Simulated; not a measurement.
The input, for the program:

```yaml
crystal:
  periodic: [false, false, false]
  atoms:
    - {symbol: Si, position_ang: [0.000000, -0.055225, 1.010886]}
    - {symbol: Mg, position_ang: [0.000000, 0.011166, -1.199295]}
    - {symbol: H, position_ang: [0.000000, 1.269541, 0.751638]}
basis:
  gaussian: {orbitals: "6-31G*"}
magnetization: {spin_polarized: false, initial_magnetization: 1}
hamiltonian: {xc: {name: B3LYP}}
correlation: {method: bccd, electrons: valence}
accuracy: high
scf: {lower_state_search: off}
```

```sh
$ dft run in.yaml --threads 1 --pin off --events-out ev --progress --plain --max-ram 2393MiB
```

The program prints:

```
these checks for a lower state are left out or cut short: stability, starts, cluster_reference, orbital_swaps, neighbouring_geometries, increment
708 factors; integrals over basis functions are off by at most 3.9e-9 eV
mean field evaluation 1: about -13332.5191 eV, gradient 2.0e1 eV
mean field evaluation 2: about -13332.5878 eV, gradient 2.0e1 eV
mean field evaluation 4: about -13335.3782 eV, gradient 2.7e0 eV
mean field evaluation 8: about -13335.4363 eV, gradient 6.5e-1 eV
mean field evaluation 16: about -13335.4398 eV, gradient 2.8e-5 eV
mean field -13335.43983949 eV, -490.0683750155 hartree, gradient 1.4e-8 eV, S^2 0.750000; 0 other end points of the search recorded, 0 dependent functions left out
6 core orbitals not correlated: weight in the atoms' cores, before any rotation towards them, 1.000 or more for the frozen orbitals, at most 0.000 for the correlated occupied ones
reference -13305.39615547 eV, -488.9642899921 hartree; 8, 7 occupied and 26, 27 virtual orbitals, 708 factors
second order -3.19963015 eV of doubles, -0.20433261 eV of singles
cycle   1  -3.73786537 eV  change   -3.4e-1 eV  update   7.8e-2
cycle   2  -3.91195384 eV  change   -1.7e-1 eV  update   3.4e-2
cycle   3  -3.95385919 eV  change   -4.2e-2 eV  update   1.9e-2
cycle   4  -3.95888288 eV  change   -5.0e-3 eV  update   1.1e-2
cycle   5  -3.96047761 eV  change   -1.6e-3 eV  update   8.4e-3
...
cycle  23  -3.96159023 eV  change    1.4e-9 eV  update   1.1e-7
cycle  24  -3.96159025 eV  change   -1.9e-8 eV  update   6.9e-8
cycle  25  -3.96159028 eV  change   -2.9e-8 eV  update   4.8e-8
cycle  26  -3.96159030 eV  change   -1.9e-8 eV  update   3.7e-8
cycle  27  -3.96159028 eV  change    1.6e-8 eV  update   8.6e-8
cycle  28  -3.96159028 eV  change    5.8e-9 eV  update   3.5e-8
cycle  29  -3.96159028 eV  change   8.1e-10 eV  update   1.3e-8
cycle  30  -3.96159027 eV  change    1.4e-9 eV  update   7.2e-9
cycle  31  -3.96159027 eV  change   9.5e-11 eV  update   3.7e-9
cycle  32  -3.96159027 eV  change  -1.6e-11 eV  update   1.7e-9
Total energy: -13309.35774575 eV, -489.1098757494 hartree
Checks for a lower state left out: stability, starts, cluster_reference, orbital_swaps, neighbouring_geometries, increment
```

Ran on 1 thread of Arm Neoverse V1, shared host: 5.5 s wall, 0.15 GiB peak host memory.
